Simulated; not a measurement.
# Nudged elastic band run: CH₆AlF

input.yaml

```yaml
crystal:
  periodic: [false, false, false]
  atoms:
    - { symbol: Al, position_ang: [0.0236, -0.271565, 0.062859] }
    - { symbol: F, position_ang: [0.068206, -0.653975, 1.681379] }
    - { symbol: C, position_ang: [1.695271, -0.05987, -0.912986] }
    - { symbol: H, position_ang: [2.017362, -1.011297, -1.360264] }
    - { symbol: H, position_ang: [1.58879, 0.653521, -1.741249] }
    - { symbol: H, position_ang: [2.517808, 0.282263, -0.27259] }
    - { symbol: H, position_ang: [-1.424928, -0.185999, -0.584877] }
    - { symbol: H, position_ang: [0.075092, 2.331943, 0.675132] }
    - { symbol: H, position_ang: [0.020299, 1.997879, 1.337997] }
basis:
  gaussian: { orbitals: "6-31G*" }
hamiltonian:
  xc: r2scan
  dispersion: d4
neb:
  order_check: false
  images: 7
  f_tol: 0.05
  max_iterations: 56
  final_atoms:
    - { symbol: Al, position_ang: [-0.00071012, -0.26172521, -0.01951556] }
    - { symbol: F, position_ang: [0.01757027, -0.6295288, 1.60295783] }
    - { symbol: C, position_ang: [1.69167407, -0.08345712, -0.96441288] }
    - { symbol: H, position_ang: [2.17495795, -1.06144927, -1.10165851] }
    - { symbol: H, position_ang: [1.55949249, 0.35461898, -1.96214712] }
    - { symbol: H, position_ang: [2.40845105, 0.54096927, -0.41543423] }
    - { symbol: H, position_ang: [-1.44132981, -0.15170224, -0.68153369] }
    - { symbol: H, position_ang: [0.10188943, 2.42540398, 0.9278691] }
    - { symbol: H, position_ang: [0.06950467, 1.9497704, 1.49927607] }
  initial_path:
    images:
      - { positions_ang: [[0.0236, -0.271565, 0.062859], [0.068206, -0.653975, 1.681379], [1.695271, -0.05987, -0.912986], [2.017362, -1.011297, -1.360264], [1.58879, 0.653521, -1.741249], [2.517808, 0.282263, -0.27259], [-1.424928, -0.185999, -0.584877], [0.075092, 2.331943, 0.675132], [0.020299, 1.997879, 1.337997]] }
      - { positions_ang: [[0.01686495, -0.2025025, 0.04536872], [0.04933819, -0.49792275, 1.76918504], [1.69757335, -0.04348794, -0.93197491], [2.01922698, -1.01859773, -1.3142529], [1.58522113, 0.62297164, -1.79540034], [2.50781378, 0.34334717, -0.30113479], [-1.40689111, -0.13193432, -0.63600265], [0.08008351, 2.1881545, 0.65866533], [0.03226921, 1.82287193, 1.39094751]] }
      - { positions_ang: [[0.01012989, -0.13343999, 0.02787843], [0.03047038, -0.34187049, 1.85699108], [1.6998757, -0.02710588, -0.95096382], [2.02109196, -1.02589846, -1.2682418], [1.58165227, 0.59242227, -1.84955168], [2.49781956, 0.40443134, -0.32967959], [-1.38885421, -0.07786964, -0.6871283], [0.08507503, 2.044366, 0.64219865], [0.04423942, 1.64786485, 1.44389802]] }
      - { positions_ang: [[0.00339484, -0.06437749, 0.01038815], [0.01160258, -0.18581824, 1.94479713], [1.70217805, -0.01072382, -0.96995273], [2.02295694, -1.03319919, -1.2222307], [1.5780834, 0.56187291, -1.90370302], [2.48782535, 0.46551551, -0.35822438], [-1.37081732, -0.02380496, -0.73825395], [0.09006654, 1.9005775, 0.62573198], [0.05620963, 1.47285778, 1.49684852]] }
      - { positions_ang: [[-0.00334021, 0.00468501, -0.00710213], [-0.00726523, -0.02976598, 2.03260317], [1.7044804, 0.00565824, -0.98894164], [2.02482192, -1.04049992, -1.1762196], [1.57451453, 0.53132355, -1.95785436], [2.47783113, 0.52659968, -0.38676917], [-1.35278043, 0.03025972, -0.7893796], [0.09505806, 1.756789, 0.60926531], [0.06817984, 1.2978507, 1.54979903]] }
      - { positions_ang: [[-0.00268269, -0.06191754, -0.01020549], [-0.00105636, -0.17970669, 1.92519183], [1.70127882, -0.0166206, -0.98280945], [2.06235593, -1.04573726, -1.15757932], [1.57075902, 0.48714741, -1.95892755], [2.46048611, 0.53019208, -0.39393544], [-1.37491777, -0.01523077, -0.76241813], [0.0967659, 1.92394274, 0.68891626], [0.06851104, 1.46083063, 1.53716829]] }
      - { positions_ang: [[-0.00202517, -0.1285201, -0.01330885], [0.00515252, -0.32964739, 1.8177805], [1.69807723, -0.03889944, -0.97667726], [2.09988994, -1.0509746, -1.13893905], [1.56700351, 0.44297127, -1.96000074], [2.44314109, 0.53378448, -0.4011017], [-1.39705512, -0.06072126, -0.73545665], [0.09847375, 2.09109649, 0.76856721], [0.06884225, 1.62381055, 1.52453755]] }
      - { positions_ang: [[-0.00136764, -0.19512265, -0.01641221], [0.0113614, -0.47958809, 1.71036916], [1.69487565, -0.06117828, -0.97054507], [2.13742395, -1.05621194, -1.12029878], [1.563248, 0.39879513, -1.96107393], [2.42579607, 0.53737688, -0.40826797], [-1.41919246, -0.10621175, -0.70849517], [0.10018159, 2.25825024, 0.84821816], [0.06917346, 1.78679047, 1.51190681]] }
      - { positions_ang: [[-0.00071012, -0.26172521, -0.01951556], [0.01757027, -0.6295288, 1.60295783], [1.69167407, -0.08345712, -0.96441288], [2.17495795, -1.06144927, -1.10165851], [1.55949249, 0.35461898, -1.96214712], [2.40845105, 0.54096927, -0.41543423], [-1.44132981, -0.15170224, -0.68153369], [0.10188943, 2.42540398, 0.9278691], [0.06950467, 1.9497704, 1.49927607]] }
```

Command:

```bash
$ dft run input.yaml --threads 1 --pin off --max-ram 2048MiB --backend cpu --events-out ev --progress --plain --runs-dir out
```

Output, in part (warnings, iteration lines, the closing report on the highest movable image, with atoms numbered from 0):

```
NEB end point (image 0): max|allowed force component| = 1.102e-2 eV/Å (the criterion of neb.relax_end_points is 1.000e-2)
NEB end point (image 8): max|allowed force component| = 1.066e-2 eV/Å (the criterion of neb.relax_end_points is 1.000e-2)
NEB iter   1: max|band force component| = 3.102e0 eV/Å  barrier→ = 1.8283 eV  barrier← = 1.8242 eV  Δτ_max = 0.2000 Å  (218 SCF iters)
NEB iter   2: max|band force component| = 2.400e0 eV/Å  barrier→ = 0.9767 eV  barrier← = 0.9727 eV  Δτ_max = 0.2000 Å  (183 SCF iters)
NEB iter   3: max|band force component| = 6.804e0 eV/Å  barrier→ = 1.1991 eV  barrier← = 1.1951 eV  Δτ_max = 0.0996 Å  (193 SCF iters)
NEB iter   4: max|band force component| = 1.589e0 eV/Å  barrier→ = 0.7458 eV  barrier← = 0.7417 eV  Δτ_max = 0.1170 Å  (188 SCF iters)
NEB iter   5: max|band force component| = 8.871e-1 eV/Å  barrier→ = 0.4654 eV  barrier← = 0.4614 eV  Δτ_max = 0.1632 Å  (184 SCF iters)
NEB iter   6: max|band force component| = 1.574e0 eV/Å  barrier→ = 0.2236 eV  barrier← = 0.2195 eV  Δτ_max = 0.0742 Å  (182 SCF iters)
NEB iter   7: max|band force component| = 3.920e-1 eV/Å  barrier→ = 0.1113 eV  barrier← = 0.1073 eV  CI = image 4  Δτ_max = 0.1641 Å  (179 SCF iters)
NEB iter   8: max|band force component| = 5.069e0 eV/Å  barrier→ = 0.3176 eV  barrier← = 0.3136 eV  CI = image 6  Δτ_max = 0.0829 Å  (184 SCF iters)
NEB iter   9: max|band force component| = 3.787e0 eV/Å  barrier→ = 0.2048 eV  barrier← = 0.2007 eV  CI = image 6  Δτ_max = 0.1633 Å  (186 SCF iters)
NEB iter  10: max|band force component| = 1.773e0 eV/Å  barrier→ = 0.0474 eV  barrier← = 0.0433 eV  CI = image 6  Δτ_max = 0.1846 Å  (177 SCF iters)
NEB iter  11: max|band force component| = 9.802e-1 eV/Å  barrier→ = 0.0177 eV  barrier← = 0.0137 eV  CI = image 6  Δτ_max = 0.1892 Å  (182 SCF iters)
NEB iter  12: max|band force component| = 4.749e-1 eV/Å  barrier→ = 0.0110 eV  barrier← = 0.0070 eV  CI = image 4  Δτ_max = 0.2000 Å  (184 SCF iters)
NEB iter  13: max|band force component| = 1.528e-1 eV/Å  barrier→ = 0.0067 eV  barrier← = 0.0026 eV  CI = image 6  Δτ_max = 0.1486 Å  (178 SCF iters)
NEB iter  14: max|band force component| = 8.040e-1 eV/Å  barrier→ = 0.0200 eV  barrier← = 0.0160 eV  CI = image 4  Δτ_max = 0.0741 Å  (180 SCF iters)
NEB iter  15: max|band force component| = 6.843e-1 eV/Å  barrier→ = 0.0192 eV  barrier← = 0.0152 eV  CI = image 4  Δτ_max = 0.0692 Å  (187 SCF iters)
NEB iter  16: max|band force component| = 4.805e-1 eV/Å  barrier→ = 0.0088 eV  barrier← = 0.0048 eV  CI = image 4  Δτ_max = 0.0358 Å  (180 SCF iters)
NEB iter  17: max|band force component| = 2.216e-1 eV/Å  barrier→ = 0.0031 eV  barrier← = -0.0009 eV  CI = image 4  Δτ_max = 0.0436 Å  (177 SCF iters)
NEB iter  18: max|band force component| = 1.755e-1 eV/Å  barrier→ = 0.0029 eV  barrier← = -0.0012 eV  CI = image 7  Δτ_max = 0.0706 Å  (179 SCF iters)
NEB iter  19: max|band force component| = 6.603e-2 eV/Å  barrier→ = 0.0033 eV  barrier← = -0.0007 eV  CI = image 7  Δτ_max = 0.1147 Å  (182 SCF iters)
NEB iter  20: max|band force component| = 2.429e-1 eV/Å  barrier→ = 0.0146 eV  barrier← = 0.0106 eV  CI = image 4  Δτ_max = 0.0576 Å  (182 SCF iters)
NEB iter  21: max|band force component| = 6.602e-2 eV/Å  barrier→ = 0.0037 eV  barrier← = -0.0003 eV  CI = image 4  Δτ_max = 0.0456 Å  (172 SCF iters)
NEB iter  22: max|band force component| = 6.419e-2 eV/Å  barrier→ = 0.0030 eV  barrier← = -0.0010 eV  CI = image 7  Δτ_max = 0.0843 Å  (167 SCF iters)
NEB iter  23: max|band force component| = 2.607e-2 eV/Å  barrier→ = 0.0035 eV  barrier← = -0.0005 eV  CI = image 7  Δτ_max = 0.0000 Å  (350 SCF iters)
Total energy: -10446.65076762 eV, -383.9073347157 hartree
Atom 0 at     0.002934    -0.260972    -0.011569 Å, force    -0.002173    -0.025523    -0.004750 eV/Å
Atom 1 at     0.025973    -0.653909     1.605044 Å, force     0.002815     0.007246     0.000761 eV/Å
Atom 2 at     1.693522    -0.082266    -0.960234 Å, force    -0.000974     0.007713     0.002442 eV/Å
Atom 3 at     2.163213    -1.063206    -1.121021 Å, force    -0.003627     0.003315    -0.003279 eV/Å
Atom 4 at     1.561929     0.377443    -1.948157 Å, force     0.003696    -0.001087     0.001444 eV/Å
Atom 5 at     2.420727     0.521171    -0.401730 Å, force     0.003541    -0.000721     0.002503 eV/Å
Atom 6 at    -1.439122    -0.140194    -0.668436 Å, force    -0.000461     0.011556     0.005066 eV/Å
Atom 7 at     0.092761     2.429257     0.909306 Å, force    -0.001132    -0.006050    -0.003645 eV/Å
Atom 8 at     0.059562     1.955575     1.482199 Å, force    -0.001685     0.003552    -0.000544 eV/Å
Dipole moment:     0.156455     0.125883    -0.271918 e Å
```

The forces met the threshold. The highest image is an end point: on this band no image between the ends rises above it.

Final band:

| image | path coordinate (Å) | energy (kJ/mol) |
| --- | --- | --- |
| 0 | 0.00 | 0.0 |
| 1 | 0.10 | 0.0 |
| 2 | 0.19 | 0.1 |
| 3 | 0.29 | 0.1 |
| 4 | 0.39 | 0.2 |
| 5 | 0.48 | 0.2 |
| 6 | 0.58 | 0.3 |
| 7 | 0.67 | 0.3 |
| 8 | 0.74 | 0.4 |

The run took 7.9 min on 1 thread of Arm Neoverse V2, with other jobs on the host, peak memory 0.12 GiB.
